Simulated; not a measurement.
This script makes vertical energies of changing the electron count of C₃H₂OS, SMILES C#CSC=O with the DFT code, driven from Python.

`ip_c3h2os.py`:
```python
"""Vertical ionisation energy and electron affinity of C3H2OS."""

import dft as az

BASIS = "def2-SVPD"
FUNCTIONAL = "PBE"


def single_point(molecule, charge=0, unpaired=0):
    calc = (
        molecule.calculation()
        .basis(gaussian=BASIS)
        .functional(FUNCTIONAL)
    )
    if charge:
        calc = calc.charge(charge)
    if unpaired:
        calc = calc.spin("collinear", total=unpaired)
    report = calc.run().report
    if report["published_state_doubts"]:
        print("  doubts:", report["published_state_doubts"])
    return report["free_energy_ev"]


def main() -> None:
    system = (
        az.Crystal.molecule()
        .atom("C", (-1.7623, -0.6863, 0.7329))
        .atom("C", (-0.7071, -0.1939, 0.8249))
        .atom("S", (0.8216, 0.4462, 0.979))
        .atom("C", (1.4324, 0.4702, -0.6964))
        .atom("O", (0.665, 0.0743, -1.6459))
        .atom("H", (-2.7921, -1.0257, 0.6157))
        .atom("H", (2.4037, 0.8471, -0.8559))
    )

    # total-energy differences at one geometry
    parent = single_point(system, 0, 0)
    cation = single_point(system, 1, 1)
    print(f"E(N)   = {parent:.5f} eV")
    print(f"E(N-1) = {cation:.5f} eV  (1 unpaired)")
    print(f"vertical ionisation energy {cation - parent:.3f} eV")
    anion = single_point(system, -1, 1)
    print(f"E(N+1) = {anion:.5f} eV  (1 unpaired)")
    print(f"vertical electron affinity {parent - anion:.3f} eV" + ("" if anion < parent else " (unbound in this basis)"))
    print(f"fundamental gap IP - EA = {cation + anion - 2 * parent:.3f} eV")


if __name__ == "__main__":
    main()
```

What does it cost to change the electron count at this fixed geometry?

At this unrelaxed geometry removing an electron costs 9.56 eV and an added one is unbound in this basis (by 0.09 eV).

The run itself:

```console
$ python ip_c3h2os.py
E(N)   = -16005.46020 eV
E(N-1) = -15995.90274 eV  (1 unpaired)
vertical ionisation energy 9.557 eV
E(N+1) = -16005.36959 eV  (1 unpaired)
vertical electron affinity -0.091 eV (unbound in this basis)
fundamental gap IP - EA = 9.648 eV
```

Notes:
- Total energies depend on the basis set; only differences at equal settings carry meaning.
- The geometry is a force-field or estimated start, not a minimum of this method, and the basis set is short of its limit. All parts are taken at fixed geometry, without zero-point energy. At an unrelaxed start these energies can be a whole eV from those at the minimum, and a small affinity can change sign.
- A negative electron affinity means that the anion is unbound here; its size hangs on the basis and tends to about zero as the basis grows, and so does its part in any gap built on it.
- Timing: 34 s on 1 thread of Arm Neoverse V2, on a shared host, peak memory 0.34 GiB.
